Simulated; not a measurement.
CH4, charge -1, doublet, at the geometry of the source list (a state made from the parent by changing its charge; the spin is typed, not shown lowest) (a gas-phase anion, which may not be bound at this level); the program with HF/def2-SVP.

The program was given this input:
Input:
```yaml
crystal:
  periodic: [false, false, false]
  atoms:
    - {symbol: C, position_ang: [-0.00000000, -0.00000000, 0.00000000]}
    - {symbol: H, position_ang: [-0.70640000, -0.28200000, -0.76870000]}
    - {symbol: H, position_ang: [0.11510000, 1.07520000, 0.00700000]}
    - {symbol: H, position_ang: [-0.36470000, -0.32970000, 0.96310000]}
    - {symbol: H, position_ang: [0.95600000, -0.46350000, -0.20140000]}
basis:
  gaussian:
    orbitals: def2-SVP
hamiltonian:
  xc: hf
total_charge: -1
magnetization: {spin_polarized: true, initial_magnetization: 1}
```

Output, abridged:

```
Functional definition: HF
360 factors; integrals over basis functions are off by at most 9.5e-4 eV
mean field evaluation 1: about -1087.1989 eV, gradient 1.0e1 eV
mean field evaluation 2: about -1087.2027 eV, gradient 1.0e1 eV
mean field evaluation 4: about -1088.0523 eV, gradient 1.3e0 eV
mean field evaluation 8: about -1088.0678 eV, gradient 3.1e-3 eV
a density is far from that of the atoms, so the factors are made again for it
371 factors; integrals over basis functions are off by at most 9.4e-4 eV
mean field -1088.06778636 eV, -39.9857536298 hartree, gradient 1.2e-5 eV, S^2 0.753096; 0 other end points of the search recorded, 0 dependent functions left out
reference -1088.06778636 eV, -39.9857536298 hartree; 6, 5 occupied and 28, 29 virtual orbitals, 371 factors
Total energy: -1088.06778636 eV, -39.9857536298 hartree
```
